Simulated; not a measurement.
The input, for the program:

```yaml
crystal:
  periodic: [false, false, false]
  atoms:
    - {symbol: Si, position_ang: [0.000459, 0.004589, 0.561092]}
    - {symbol: N, position_ang: [-0.000374, -0.011554, -1.298575]}
    - {symbol: H, position_ang: [0.047590, 1.349714, 1.190631]}
    - {symbol: H, position_ang: [-0.055187, -1.317016, 1.220433]}
basis:
  gaussian: {orbitals: STO-3G}
magnetization: {spin_polarized: true, initial_magnetization: 3}
correlation: {method: mp2, electrons: outside_noble_gas}
```

```sh
$ dft run in.yaml --threads 1 --pin off --events-out ev --progress --plain --max-ram 2393MiB
```

Output:

```
182 factors; integrals over basis functions are off by at most 3.2e-5 eV
mean field evaluation 1: about -9261.5740 eV, gradient 6.2e0 eV
mean field evaluation 2: about -9261.5922 eV, gradient 6.2e0 eV
mean field evaluation 4: about -9262.0787 eV, gradient 7.8e-1 eV
mean field evaluation 8: about -9262.0953 eV, gradient 4.6e-3 eV
mean field -9262.09534128 eV, -340.3757257182 hartree, gradient 7.8e-6 eV, S^2 3.776738; 0 other end points of the search recorded, 0 dependent functions left out
6 core orbitals not correlated: weight in the atoms' cores, before any rotation towards them, 1.000 or more for the frozen orbitals, at most 0.000 for the correlated occupied ones
reference -9262.09534128 eV, -340.3757257182 hartree; 7, 4 occupied and 3, 6 virtual orbitals, 182 factors
second order -1.10984772 eV of doubles, -0.00000000 eV of singles
Total energy: -9263.20518900 eV, -340.4165118697 hartree
```

Ran on 1 thread of Arm Neoverse V1, shared host: 0.12 s wall, 0.16 GiB peak host memory.
